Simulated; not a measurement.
Job for the program: R-revPBE/def2-TZVPPD on H2O (SMILES O). Files ending in .json are basis or fitting sets from the Basis Set Exchange.

Input:
```yaml
crystal:
  periodic: [false, false, false]
  atoms:
    - {symbol: O, position_ang: [0.26953582, -0.36821285, 3.41192598]}
    - {symbol: H, position_ang: [0.10934070, -0.09215808, 2.49523594]}
    - {symbol: H, position_ang: [-0.12613021, 0.31725823, 3.95809534]}
basis:
  gaussian:
    orbitals: def2-TZVPPD.json
hamiltonian:
  xc: {name: revPBE}
scf: {lower_state_search: off}
```

Output:

```
WARN dft: RAYON_NUM_THREADS=2 ignored (pool sized by the plan → 2); use --threads N
Functional definition: revPBE
these checks for a lower state are left out or cut short: stability, starts, cluster_reference, orbital_swaps, neighbouring_geometries, increment
integrals: 0.01 GiB planned
302 factors; their error is unknown
mean field: 0.11 GiB planned
mean field evaluation 1: about -2074.6839 eV, gradient 5.9e1 eV
mean field evaluation 2: about -2045.1320 eV, gradient 1.3e2 eV
mean field evaluation 4: about -2080.1423 eV, gradient 1.1e0 eV
mean field evaluation 8: about -2080.1415 eV, gradient 2.0e-2 eV
mean field -2080.14148349 eV, -76.4437895479 hartree, gradient 8.2e-6 eV, S^2 0.000000; 0 other end points of the search recorded, 0 dependent functions left out
reference -2080.14153285 eV, -76.4437913618 hartree; 5, 5 occupied and 69, 69 virtual orbitals, 302 factors
Total energy: -2080.14153285 eV, -76.4437913618 hartree
Checks for a lower state left out: stability, starts, cluster_reference, orbital_swaps, neighbouring_geometries, increment
```

The calculation finished and met its thresholds.

Cost: roughly 0.14 core-seconds.
